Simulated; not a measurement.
## A rate constant, worked out

An elementary step of CH2OS, closed shell (CH₂OS ([OH][CH][S]) → CH₂OS ([O][CH][SH]); H–O broken or loosened, H–S formed or tightened). The start structure is the reactant molecule, and the electronic barrier above it is 1.343 eV by CCSD(T) at an estimated basis limit (MP2 extrapolated from triple and quadruple zeta, plus CCSD(T) − MP2 in triple zeta). Basis: def2-TZVPP and def2-QZVPP; cores frozen in the correlated methods. Extrapolation: Hartree–Fock as exp(−7.88 √X), correlation as X^−2.97. Harmonic wavenumbers at PBE0-D4/def2-TZVP, in cm⁻¹:

Start: 468, 703, 972, 978, 1230, 1324, 1463, 3148, 3720.

Saddle: 1710i, 660, 904, 947, 1029, 1277, 1568, 1815, 3141.

Question: Work out the transition-state-theory rate constant at 600 K from these numbers alone (harmonic vibrations; rotation, path degeneracy and anharmonicity left out), and the Wigner tunnelling factor. Use 1 cm⁻¹ = 1.2398 × 10⁻⁴ eV and k_B = 8.617 × 10⁻⁵ eV/K.

Answer: Zero-point energies, half the sums: start 14006/2 cm⁻¹ = 0.8683 eV; saddle, real modes only, 11341/2 cm⁻¹ = 0.7031 eV.
Barrier with zero-point energy: 1.343 + 0.7031 − 0.8683 = 1.1778 eV.
k_BT = 0.05170 eV, so the barrier is 22.78 k_BT.
Vibrational partition functions from the zero-point level, ln q = −Σ ln(1 − exp(−hν/k_BT)): start 0.929, saddle 0.634.
k = (k_BT/h) exp(ln q‡ − ln q) exp(−E0/k_BT), with log₁₀(k_BT/h in s⁻¹) = 13.10: log₁₀ k = 13.10 + (-0.295 − 22.78)/2.3026 = 3.08, so k ≈ 1 × 10^(3) s⁻¹.
Wigner factor: 1 + (hν‡/k_BT)²/24 = 1 + (4.10)²/24 = 1.70, too large for this simple formula to be trusted. A change of 1 kcal/mol (0.043 eV) in the barrier would change k by a factor of 2.3 at this temperature.

No T1 diagnostic of these runs exceeds 0.023.

Labels in which every atom is bracketed show which atoms are joined, not bond orders.

For scale, one of the runs: CCSD(T)/def2-TZVPP, 132 basis functions, launched by `dft run in.yaml --threads 2 --pin off --events-out ev --progress --plain --max-ram 4352MiB`. Time: 12 s of wall clock on 2 CPU threads of an Intel Xeon Platinum 8488C; the host was shared. Peak host memory: 0.67 GiB.
